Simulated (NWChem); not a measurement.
System: acetic acid (C2H4O2); SMILES O=C(O)C

NWChem input:

```
start job
memory heap 200 mb stack 900 mb global 1100 mb
geometry units angstroms noautosym nocenter noautoz
  C     -0.034222     1.388339     0.000000
  C      0.106171    -0.104469     0.000000
  O     -1.089311    -0.716050     0.000000
  O      1.141770    -0.714233     0.000000
  H      0.958245     1.851169     0.000000
  H     -0.602691     1.709942    -0.884811
  H     -0.602691     1.709942     0.884811
  H     -0.905961    -1.668156     0.000000
end
basis spherical
  C library 6-311g**
  O library 6-311g**
  H library 6-311g**
end
dft
  xc b3lyp
  iterations 150
end
property
  shielding 7 1 2 3 4 5 6 8
end
task dft property
```

Structure relaxed at the PBE0/def2-SVP level.

GIAO values for the isolated, static molecule; σ is the absolute isotropic shielding, δ = σ(reference) − σ with the isolated reference molecule computed at the same levels (13C: tetramethylsilane, 1H: tetramethylsilane, 17O: water).

Atoms are numbered as in the input.

Give the results of this calculation. (B3LYP/6-311G** (spherical d), GIAO.) Quantities: δ C1 (ppm); δ C2 (ppm); δ O3 (ppm); δ O4 (ppm); δ H5 (rotor mean) (ppm); δ H8 (ppm).

The δ C1 (ppm) comes out as 19.6 and the δ C2 (ppm) comes out as 170.7. The δ O3 (ppm) comes out as 219.7, the δ O4 (ppm) comes out as 456.1 and the δ H5 (rotor mean) (ppm) comes out as 1.90. The δ H8 (ppm) is 5.15.
